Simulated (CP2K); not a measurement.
# C6H10 (SMILES CC1CC=CC1): RM1

What is the vertical ionisation energy of C6H10 at RM1? 

Program for the calculation: CP2K 2026.2.

4 further runs of the same task are left out: 2 that didn't finish, 2 set aside as unsound or not needed.

## 1. The molecule

C6H10: 16 atoms, total charge 0, spin state singlet. SMILES: `CC1CC=CC1`. The coordinates come from a GFN2-xTB relaxation. This is one conformer, not always the lowest.

Bond lengths: C1–C2 1.523 Å, C2–C3 1.545 Å, C3–C4 1.498 Å, C4–C5 1.320 Å, C2–C6 1.545 Å, C5–C6 1.498 Å, C1–H7 1.088 Å, C1–H8 1.088 Å, C1–H9 1.088 Å, C2–H10 1.094 Å, C3–H11 1.092 Å, C3–H12 1.094 Å, C4–H13 1.077 Å, C5–H14 1.077 Å, C6–H15 1.094 Å, C6–H16 1.092 Å. Some angles: C1–C2–C3 112.6°, C1–C2–C6 112.6°, C3–C2–C6 105.4°, C2–C3–C4 104.4°, C3–C4–C5 112.3°, C4–C5–C6 112.3°, C2–C6–C5 104.4°, C1–C2–H10 108.5°, C3–C2–H10 108.9°, C6–C2–H10 108.9°.

## 2. Energy and gradient at RM1

molecule.inp reads:

```
&GLOBAL
 PROJECT_NAME molecule
 RUN_TYPE ENERGY_FORCE
 PRINT_LEVEL MEDIUM
&END GLOBAL
&FORCE_EVAL
 METHOD QS
 &DFT
  CHARGE 0
  MULTIPLICITY 1
  &QS
   METHOD RM1
   EPS_DEFAULT 1.0E-10
   &SE
    &COULOMB
     CUTOFF [angstrom] 50
     RC_RANGE [angstrom] 0
    &END COULOMB
    &EXCHANGE
     CUTOFF [angstrom] 50
     RC_RANGE [angstrom] 0
    &END EXCHANGE
   &END SE
  &END QS
  &POISSON
   PERIODIC NONE
   POISSON_SOLVER ANALYTIC
  &END POISSON
  &SCF
   SCF_GUESS ATOMIC
   EPS_SCF 1.0E-07
   MAX_SCF 40
   &OT ON
    MINIMIZER CG
    PRECONDITIONER FULL_SINGLE_INVERSE
   &END OT
   &OUTER_SCF
    EPS_SCF 1.0E-07
    MAX_SCF 8
   &END OUTER_SCF
  &END SCF
  &PRINT
   &MOMENTS
    PERIODIC F
    REFERENCE COM
    MAX_MOMENT 1
   &END MOMENTS
   &MO_CUBES
    NLUMO 3
    NHOMO -1
    WRITE_CUBE F
   &END MO_CUBES
   &HIRSHFELD OFF
   &END HIRSHFELD
  &END PRINT
 &END DFT
 &SUBSYS
  &CELL
   ABC [angstrom] 19.8 19.8 21.1
   PERIODIC NONE
  &END CELL
  &COORD
   C     -0.422130    -0.659780     1.719740
   C      0.260110     0.169510     0.639740
   C      0.985930    -0.703540    -0.407490
   C      0.578620    -0.119610    -1.725220
   C     -0.347840     0.811940    -1.595420
   C     -0.738550     1.029860    -0.166090
   H      0.308060    -1.259430     2.259790
   H     -1.157420    -1.328750     1.276500
   H     -0.929600    -0.014330     2.433970
   H      0.989630     0.828940     1.118640
   H      2.069420    -0.687110    -0.276250
   H      0.665110    -1.747250    -0.343180
   H      1.009180    -0.468150    -2.648760
   H     -0.813940     1.364770    -2.393600
   H     -1.768030     0.698120    -0.002620
   H     -0.688570     2.084810     0.110250
  &END COORD
  &TOPOLOGY
   &CENTER_COORDINATES
   &END CENTER_COORDINATES
  &END TOPOLOGY
 &END SUBSYS
 &PRINT
  &FORCES ON
  &END FORCES
 &END PRINT
&END FORCE_EVAL
```

On the command line:

```bash
$ OMP_NUM_THREADS=1 cp2k.psmp -i molecule.inp -o molecule.out
```

What it wrote, shortened:

```text
CP2K| version string:                                       CP2K version 2026.2
[...]
 GLOBAL| Method name                                                        CP2K
[...]
 GLOBAL| Run type                                                   ENERGY_FORCE
[...]
                             - Atoms:                                         16
[...]
                             - Spherical basis functions:                     34
[...]
 Number of electrons:                                                         34
[...]
     1 OT CG       0.80E-01    0.0     0.24687956       -23.7586460035 -2.38E+01
[...]
    17 OT CG       0.31E+00    0.0     0.00000006       -32.8516272978 -1.45E-12
  *** SCF run converged in    17 steps ***
  Core-core repulsion energy [eV]:                           3083.72605677772799
  Core Hamiltonian energy [eV]:                             -1360.31077075285998
  Two-electron integral energy [eV]:                        -5234.70705347646890
  Electronic energy [eV]:                                   -3977.66429749109466
  Total energy [eV]:                                         -893.93824071336644
  Atomic reference energy [eV]:                               893.86734707875371
  Heat of formation [kcal/mol]:                                -1.63484618149195
[...]
 SE_DIPOLE| Moment [Debye]          0.06810403       0.09347961      -0.18433531
 SE_DIPOLE| Derivative [a.u.]       0.00000000       0.00000000       0.00000000
 *** WARNING in qs_scf_post_se.F:140 :: Printing of MO cube files not ***
 *** implemented for Semi-Empirical method.                           ***
 ENERGY| Total FORCE_EVAL ( QS ) energy [hartree]            -32.851627297815128
 FORCES| Atomic forces [hartree/bohr]
 FORCES|   Atom     x               y               z               |f|
 FORCES|      1  5.19770013E-03  6.77635211E-03 -1.17860894E-02   1.45549626E-02
 FORCES|      2 -4.65560217E-03 -3.85054600E-03 -3.97701963E-03   7.23311974E-03
 FORCES|      3 -9.30240057E-03  7.84304055E-03 -1.49153635E-03   1.22585734E-02
 FORCES|      4  9.41049728E-03 -1.05167699E-02  2.39182765E-03   1.43136560E-02
 FORCES|      5 -9.99891020E-03  8.95867924E-03  5.01597217E-03   1.43316474E-02
 FORCES|      6  7.47328278E-03 -9.01956119E-03 -3.69679692E-03   1.22828640E-02
 FORCES|      7  2.71026513E-03 -4.85122396E-03  4.78611487E-03   7.33394890E-03
 FORCES|      8 -5.89005669E-03 -5.98333833E-03  9.25044855E-04   8.44682268E-03
 FORCES|      9 -4.12623864E-03  2.01916081E-03  5.76999508E-03   7.37534398E-03
 FORCES|     10  1.02268637E-02  9.21884287E-03  6.72103820E-03   1.53214934E-02
 FORCES|     11  9.08630885E-03 -1.72763251E-03  1.18493366E-03   9.32468715E-03
 FORCES|     12  5.47341095E-04 -9.82349539E-03 -5.00303243E-04   9.85144392E-03
 FORCES|     13  3.89941378E-03 -2.86979240E-03 -4.98823392E-03   6.95151882E-03
[...]
```

It took 0.89 s on 1 thread of Arm Neoverse V1, shared host.

## 3. The doublet cation

molecule.inp reads:

```
&global
  project molecule
  run_type ENERGY_FORCE
  print_level MEDIUM
&end global

&force_eval
  method Quickstep
  &dft
    charge 1
    multiplicity 2
    uks T
    &qs
      method RM1
      eps_default 1.0E-10
      &se
        &coulomb
          cutoff [angstrom] 50
          rc_range [angstrom] 0
        &end coulomb
        &exchange
          cutoff [angstrom] 50
          rc_range [angstrom] 0
        &end exchange
      &end se
    &end qs
    &poisson
      periodic NONE
      poisson_solver ANALYTIC
    &end poisson
    &scf
      scf_guess ATOMIC
      eps_scf 1.0E-07
      max_scf 150
      added_mos 8
      &diagonalization
        algorithm STANDARD
      &end diagonalization
      &mixing
        method DIRECT_P_MIXING
        alpha 0.4
      &end mixing
    &end scf
    &print
      &moments
        periodic F
        reference COM
        max_moment 1
      &end moments
      &mo ON
        energies T
        occupation_numbers T
        ndigits 6
        &each
          qs_scf 0
        &end each
        add_last NUMERIC
      &end mo
      &hirshfeld OFF
      &end hirshfeld
    &end print
  &end dft
  &subsys
    &cell
      abc [angstrom] 19.8 19.8 21.1
      periodic NONE
    &end cell
    &coord
      C     -0.422130    -0.659780     1.719740
      C      0.260110     0.169510     0.639740
      C      0.985930    -0.703540    -0.407490
      C      0.578620    -0.119610    -1.725220
      C     -0.347840     0.811940    -1.595420
      C     -0.738550     1.029860    -0.166090
      H      0.308060    -1.259430     2.259790
      H     -1.157420    -1.328750     1.276500
      H     -0.929600    -0.014330     2.433970
      H      0.989630     0.828940     1.118640
      H      2.069420    -0.687110    -0.276250
      H      0.665110    -1.747250    -0.343180
      H      1.009180    -0.468150    -2.648760
      H     -0.813940     1.364770    -2.393600
      H     -1.768030     0.698120    -0.002620
      H     -0.688570     2.084810     0.110250
    &end coord
    &topology
      &center_coordinates
      &end center_coordinates
    &end topology
  &end subsys
  &print
    &forces ON
    &end forces
  &end print
&end force_eval
```

On the command line:

```bash
$ OMP_NUM_THREADS=1 cp2k.psmp -i molecule.inp > molecule.out 2>&1
```

What it wrote, shortened:

```text
CP2K| version string:                                       CP2K version 2026.2
[...]
 GLOBAL| Method name                                                        CP2K
[...]
 GLOBAL| Run type                                                   ENERGY_FORCE
[...]
                             - Atoms:                                         16
[...]
                             - Spherical basis functions:                     34
[...]
 Number of electrons:                                                         17
[...]
     1 P_Mix/Diag. 0.40E+00    0.0     0.39702512       -21.8083031013 -2.18E+01
[...]
    19 DIIS/Diag.  0.74E-07    0.0     0.00000008       -32.5214552706 -8.24E-13
  *** SCF run converged in    19 steps ***
  Core-core repulsion energy [eV]:                           3083.72605677772799
  Core Hamiltonian energy [eV]:                             -1340.02084307823270
  Two-electron integral energy [eV]:                        -5257.31803328570641
  Electronic energy [eV]:                                   -3968.67985972108636
  Total energy [eV]:                                         -884.95380294335803
  Atomic reference energy [eV]:                               893.86734707875371
  Heat of formation [kcal/mol]:                               205.55122717182135
[...]
 SE_DIPOLE| Moment [Debye]         -0.18874833      -0.70164695       3.68369200
 SE_DIPOLE| Derivative [a.u.]       0.00000000       0.00000000       0.00000000
 ENERGY| Total FORCE_EVAL ( QS ) energy [hartree]            -32.521455270645347
[...]
```

It took 0.32 s on 1 thread of Arm Neoverse V1, shared host.

## 4. Summary of results

At RM1:

```
                                                 quantity           value
                              singlet C6H10: total energy    -32.85163 Eh
                             singlet C6H10: dipole moment          0.22 D
 singlet C6H10: heat of formation at this unrelaxed shape   -1.6 kcal/mol
                  singlet C6H10: largest force on an atom      0.788 eV/Å
                             doublet cation: total energy    -32.52146 Eh
       doublet cation: HOMO energy (highest over α and β)       -15.89 eV
        doublet cation: LUMO energy (lowest over α and β)        -8.53 eV
doublet cation: heat of formation at this unrelaxed shape  205.6 kcal/mol
                 doublet cation: largest force on an atom      6.226 eV/Å
       vertical ionisation energy (to the doublet cation)        8.984 eV
```

**Reading.** The vertical ionisation energy comes to 8.98 eV (207 kcal/mol). The largest force (singlet C6H10) is 0.79 eV/Å: the shape isn't a stationary point for this species at this level.
